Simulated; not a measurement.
# One shape, several levels: NO2F (nitryl fluoride)

Wanted: a comparison of 6 runs (B3LYP/STO-3G, BLYP/STO-3G, SVWN5/STO-3G, r2SCAN0/STO-3G, MP2/STO-3G, BCCD(T)/STO-3G) of NO2F (nitryl fluoride). 

The calculation is run with an electronic-structure code.

58 further runs of the same task are left out: 10 that didn't finish, 48 set aside as unsound or not needed.

## 1. The molecule

NO2F has 4 atoms, charge 0, and is taken as a singlet. As SMILES, `O=[N+]([O-])F`. The N2–O1 distance was set to 2.863 Å, away from the relaxed value. At this shape a bond of the SMILES string is far longer than usual.

Bond lengths: N2–O3 1.145 Å. A long bond or contact: N2–F4 1.545 Å.

## 2. The energy at B3LYP/STO-3G (run 1)

Contents of molecule.yaml:

```yaml
crystal:
  periodic: [false, false, false]
  atoms:
    - symbol: O
      position_ang: [0.307283, 1.312220, 2.606094]
    - symbol: N
      position_ang: [0.109710, -0.098240, 0.122020]
    - symbol: O
      position_ang: [0.475520, -1.064170, -0.373030]
    - symbol: F
      position_ang: [-0.773970, 0.696460, -0.864650]
basis:
  gaussian: {orbitals: STO-3G}
hamiltonian: {xc: {name: B3LYP}}
accuracy: high
```

Started as:

```
dft run molecule.yaml --threads 1 --pin off --max-ram 2610MiB --events-out events.jsonl --progress --plain --runs-dir runs
```

The program printed:

```text
Warning: RAYON_NUM_THREADS=1 ignored (pool sized by the plan → 1); use --threads N
Functional definition: B3LYP
  name "B3LYP"
  parameter a0 = 0.2
  parameter ax = 0.72
  parameter ac = 0.81
  exchange = (1 - a0 - ax)*slater_x + ax*b88_x + a0*exact_x
  correlation = (1 - ac)*vwn_rpa_c + ac*lyp_c
334 factors; integrals over basis functions are off by at most 2.9e-8 eV
mean field evaluation 1: about -8133.2451 eV, gradient 6.3e1 eV
mean field evaluation 2: about -7613.8843 eV, gradient 2.7e1 eV
mean field evaluation 4: about -8093.0169 eV, gradient 7.4e1 eV
mean field evaluation 8: about -8174.2685 eV, gradient 2.5e-1 eV
mean field evaluation 16: about -8174.2582 eV, gradient 9.4e-8 eV
mean field evaluation 32: about -8174.2574 eV, gradient 6.3e-2 eV
mean field -8174.25821799 eV, -300.3984487997 hartree, gradient 4.3e-8 eV, S^2 0.000000; 4 other end points of the search recorded, 0 dependent functions left out
reference -8174.25823719 eV, -300.3984495056 hartree; 16, 16 occupied and 4, 4 virtual orbitals, 334 factors
Total energy: -8174.25823719 eV, -300.3984495056 hartree
```

Run time: 2.8 s. Hardware: 1 thread of Arm Neoverse V1, shared host; peak memory 0.091 GiB.

## 3. A single-point energy at BLYP/STO-3G (run 2)

Contents of input.yaml:

```yaml
crystal:
  periodic: [false, false, false]
  atoms:
    - symbol: O
      position_ang: [0.307283, 1.312220, 2.606094]
    - symbol: N
      position_ang: [0.109710, -0.098240, 0.122020]
    - symbol: O
      position_ang: [0.475520, -1.064170, -0.373030]
    - symbol: F
      position_ang: [-0.773970, 0.696460, -0.864650]
basis:
  gaussian: {orbitals: STO-3G}
hamiltonian: {xc: {name: BLYP}}
accuracy: high
```

Started as:

```
dft run input.yaml --threads 1 --pin off --max-ram 2610MiB --events-out events.jsonl --progress --plain --runs-dir runs
```

The program printed, shortened:

```text
Warning: RAYON_NUM_THREADS=1 ignored (pool sized by the plan → 1); use --threads N
Functional definition: BLYP
  name "BLYP"
[...]
334 factors; integrals over basis functions are off by at most 2.9e-8 eV
[...]
mean field -8172.70613188 eV, -300.3414106875 hartree, gradient 8.6e-8 eV, S^2 0.000000; 10 other end points of the search recorded, 0 dependent functions left out
reference -8172.70615822 eV, -300.3414116554 hartree; 16, 16 occupied and 4, 4 virtual orbitals, 334 factors
Total energy: -8172.70615822 eV, -300.3414116554 hartree
```

Wall time 2.7 s (1 thread of Arm Neoverse V1, shared host).

Runs 3 to 4 aren't shown in full; the table further down has their settings and results.

## 4. A single-point energy at MP2/STO-3G (run 5)

Contents of job.yaml:

```yaml
crystal:
  periodic: [false, false, false]
  atoms:
    - {symbol: O, position_ang: [0.307283, 1.312220, 2.606094]}
    - {symbol: N, position_ang: [0.109710, -0.098240, 0.122020]}
    - {symbol: O, position_ang: [0.475520, -1.064170, -0.373030]}
    - {symbol: F, position_ang: [-0.773970, 0.696460, -0.864650]}
basis:
  gaussian: {orbitals: STO-3G}
correlation: {method: mp2, frozen_orbitals: {F: 1, "N": 1, O: 1}}
accuracy: high
```

Started as:

```
dft run job.yaml --threads 1 --pin off --max-ram 2610MiB --events-out events.jsonl --progress --plain --runs-dir runs
```

The program printed, shortened:

```text
Warning: RAYON_NUM_THREADS=1 ignored (pool sized by the plan → 1); use --threads N
Functional definition: HF
  name "HF"
[...]
334 factors; integrals over basis functions are off by at most 2.9e-8 eV
[...]
mean field -8140.53247110 eV, -299.1590504618 hartree, gradient 2.1e-8 eV, S^2 0.000000; 9 other end points of the search recorded, 0 dependent functions left out; unrestricted orbitals would lower it
[...]
unrestricted determinant -8143.26327586 eV, -299.2594056857 hartree, S^2 1.4730
4 core orbitals not correlated: weight in the atoms' cores, before any rotation towards them, 1.000 or more for the frozen orbitals, at most 0.000 for the correlated occupied ones
reference -8140.53247110 eV, -299.1590504618 hartree; 12, 12 occupied and 4, 4 virtual orbitals, 334 factors
second order -4.63474371 eV of doubles, -0.00000000 eV of singles
Total energy: -8145.16721481 eV, -299.3293741516 hartree
```

It took 0.62 s on 1 thread of Arm Neoverse V1, shared host.

## 5. A single-point energy at BCCD(T)/STO-3G (run 6)

Contents of in.yaml:

```yaml
crystal:
  periodic: [false, false, false]
  atoms:
    - {symbol: O, position_ang: [0.307283, 1.312220, 2.606094]}
    - {symbol: N, position_ang: [0.109710, -0.098240, 0.122020]}
    - {symbol: O, position_ang: [0.475520, -1.064170, -0.373030]}
    - {symbol: F, position_ang: [-0.773970, 0.696460, -0.864650]}
basis:
  gaussian: {orbitals: STO-3G}
correlation: {method: bccd_t, frozen_orbitals: {F: 1, "N": 1, O: 1}}
accuracy: high
scf: {omitted_lower_state_checks: [cluster_reference, increment]}
```

Started as:

```
dft run in.yaml --threads 1 --pin off --max-ram 2610MiB --events-out events.jsonl --progress --plain --runs-dir runs
```

The program printed:

```text
Warning: RAYON_NUM_THREADS=1 ignored (pool sized by the plan → 1); use --threads N
[... 15 lines left out ...]
4 core orbitals not correlated: weight in the atoms' cores, before any rotation towards them, 1.000 or more for the frozen orbitals, at most 0.000 for the correlated occupied ones
[... 131 lines left out ...]
Total energy: -8147.05047043 eV, -299.3985825191 hartree
Checks for a lower state left out: cluster_reference, increment
```

It took 0.85 s on 1 thread of Arm Neoverse V1, shared host.

## 6. Overview of the runs

```
run           level  frozen core orbitals  energy (Eh)  wall time
  1    B3LYP/STO-3G                     –  -300.398450      2.8 s
  2     BLYP/STO-3G                     –  -300.341412      2.7 s
  3    SVWN5/STO-3G                     –  -298.220828      1.6 s
  4  r2SCAN0/STO-3G                     –  -300.297647        6 s
  5      MP2/STO-3G                     4  -299.329374     0.62 s
  6  BCCD(T)/STO-3G                     4  -299.398583     0.85 s
```

## 7. Results

| quantity | value |
| --- | --- |
| run 6: total energy | -299.39858 Eh |
| run 6: correlation energy (4 core orbitals frozen) | -239.5 mEh |
| run 6: (T) correction | -11.41 mEh |

**Reading.** Totals of different functionals can't be ranked against each other. In runs 5, 6 the log says that unrestricted orbitals would lower the reference, so the values rest on an unstable closed-shell determinant (other closed-shell runs at this shape may share the fault). In runs 1, 2, 3, 4, 5, 6 the basis is minimal, so the values are rough. In runs 1, 2, 3, 4, 5 a closed-shell determinant meets a far-stretched bond, which it describes badly. All runs together took 15 s, the longest 6 s.
